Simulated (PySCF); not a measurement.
Species: C4H5S (charge -1).
Structure used (GFN2-xTB), in Å, numbered top down from 1:
```xyz
10
C4H5S angstrom
C      2.3107   -0.1434    0.2903
C      1.2032   -0.2134   -0.1664
C     -0.1592   -0.2566   -0.6373
C     -1.1468    0.3195    0.3949
S     -2.8386    0.2479   -0.2209
H      3.2853   -0.0875    0.6772
H     -0.2517    0.3188   -1.5642
H     -0.4480   -1.2903   -0.8530
H     -1.0693   -0.2532    1.3301
H     -0.8767    1.3626    0.6131
```

The geometry is computed with GFN2-xTB (gas phase).

Take the most abundant isotopes and a rigid rotor. The values belong to one conformer with, in the numbering `[CH:1]#[C:2][CH2:3][CH2:4][S-:5]`, C2–C3–C4–S5 180°.

(1) What are A, B and C (MHz)?

(2) What kind of rotor is it?

(3) What does the inertial defect say?

(4) Give the other two planar moments, Paa and Pbb, and the rms extents of the mass along the axes.

(5) Where do the levels up to J = 3 lie, in MHz?

(6) Estimate the classical rotational partition function at 10 K, 50 K and 100 K.

Answers

(1) Ia = 19.09, Ib = 327.63, Ic = 340.38 u·Å²; 505379 MHz·u·Å²/I gives A = 26473, B = 1543, C = 1485 MHz.

(2) A near-prolate asymmetric top; Ray's κ = -0.995.

(3) Not planar: Δ = Ic − Ia − Ib = -6.34 u·Å². For a rigid frame Δ = −2 Σ m c², so Σ m c² = 3.17 u·Å² lies off the ab plane, practically all of it from hydrogen. The atom farthest from that plane is 0.89 Å away.

(4) Paa = Σ m a² = (Ib + Ic − Ia)/2 = 324.46 and Pbb = Σ m b² = (Ia + Ic − Ib)/2 = 15.92 u·Å². With the mass M = 85.01 u, the rms extents √(P/M) along a, b and c are 1.95, 0.43, 0.19 Å.

(5) Above 0(0,0):
J = 1: 1(0,1) 3027, 1(1,1) 27957, 1(1,0) 28015
J = 2: 2(0,2) 9082, 2(1,2) 33954, 2(1,1) 34127, 2(2,1) 108918, 2(2,0) 108918
J = 3: 3(0,3) 18163, 3(1,3) 42949, 3(1,2) 43296, 3(2,2) 117999, 3(2,1) 118000, 3(3,1) 242794, 3(3,0) 242794
Those of J = 1 are B + C, A + C and A + B.

(6) Point group Cs, symmetry number σ = 1; q = (√π/σ)·√((kT/h)³/(ABC)), k/h = 20836.6 MHz/K: 685 at 10 K, 7650 at 50 K, 21700 at 100 K.

GFN2-xTB frequencies: not computed here. Zero-point vibration and centrifugal distortion are left out.

The TDDFT PBE0/def2-SVPD run behind this (10 atoms in its input) took 35 s (wall time) on one thread of Intel Xeon at 2.5 GHz, with a peak memory of 0.6 GiB. The host was shared with other jobs.
